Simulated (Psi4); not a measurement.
CH$_{6}$Si, triplet, at the geometry of the source list (a higher spin typed on purpose: for a closed-shell molecule this is an excited state). Base run: HF/6-31G (Psi4).

Here is a job for Psi4.
```
memory 2 GB

molecule mol {
0 3
Si   -0.906000    0.103500   -0.020300
C     0.976300   -0.111500    0.021900
H    -1.479500   -0.798500   -1.021500
H    -1.232900    1.488000   -0.368400
H    -1.464500   -0.212300    1.296200
H     1.252000   -1.131000    0.278000
H     1.432800    0.545900    0.757000
H     1.421800    0.115900   -0.942800
}

set {
  basis 6-31g
  reference uhf
  stability_analysis check
  scf_type pk
}

energy('scf')
print_variables()
```

The bond that is stretched is that between atoms 6 and 2. A test that says stable can miss a lower solution.

Variants of this job, named by their change:

```
change                                                     ΔE vs base (kcal/mol)  <S^2>        outcome
---------------------------------------------------------  ---------------------  -----  -------------
base                                                                       0.000  2.036      converged
stability_analysis = follow; reference = uhf                                   -      -  not converged
bond × 1.25                                                                    -      -  not converged
stability_analysis = follow; reference = uhf; bond × 1.25                      -      -  not converged
bond × 1.5                                                                 -80.4  2.013      converged
stability_analysis = follow; reference = uhf; bond × 1.5                   -80.4  2.013      converged
bond × 1.8                                                                -108.1  2.013      converged
stability_analysis = follow; reference = uhf; bond × 1.8                  -108.1  2.013      converged
bond × 2.2                                                                -123.4  2.012      converged
stability_analysis = follow; reference = uhf; bond × 2.2                  -123.4  2.012      converged
bond × 3.0                                                                -130.0  2.011      converged
stability_analysis = follow; reference = uhf; bond × 3.0                  -130.0  2.011      converged
```

Psi4 reported an instability in these rows: base; stability_analysis = follow; reference = uhf (restricted rows aren't judged here).

On stretching, the SCF can end on different states; <S^2> shows the spin contamination of each.
